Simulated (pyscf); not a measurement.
Single points on ωB97X-D3(BJ)/def2-SVP structures (PySCF, gas phase).

Problem. For the elementary gas-phase step HB=NH + ammonia (NH₃) → H₂N–BH–NH₂ (singlet surface; H–N broken, B–N, H–N formed), what barrier and reaction energy does ωB97M-D3(BJ)/def2-TZVP give, measured from the separated reactants?

Solution. ΔE‡ = 3.8 kcal/mol, ΔE = -55.9 kcal/mol. CCSD(T)/def2-TZVPP + ΔMP2(QZVPP) gives 5.6 kcal/mol and -53.9 kcal/mol. Zero-point energy shifts the barrier by +1.1 kcal/mol. It is an addition of N–H across the B=N bond, with an imaginary mode of 1567i cm⁻¹. On the reactant side the descent ends in an adduct with a B–N contact, 9.9 kcal/mol under the separated species and 13.0 kcal/mol under the saddle at ωB97X-D3(BJ)/def2-TZVP. On the product side the descent ends in H₂N–BH–NH₂ of another shape (no frequencies were run there, so it may be a saddle for turning an NH₂ group rather than a minimum), 14.2 kcal/mol over the lowest minimum found and 46.8 kcal/mol under the saddle at ωB97X-D3(BJ). What is counted as formed (B–N) is already present as a longer contact in the reactant adduct; forming that adduct is a step of its own. At ωB97X-D3(BJ) the barrier from the zero used here is 3.1 kcal/mol. This is the saddle that the search found; another between the same sides may lie lower. The CCSD(T) − MP2 part came from the unnamed code, without density fitting, on the same reference.
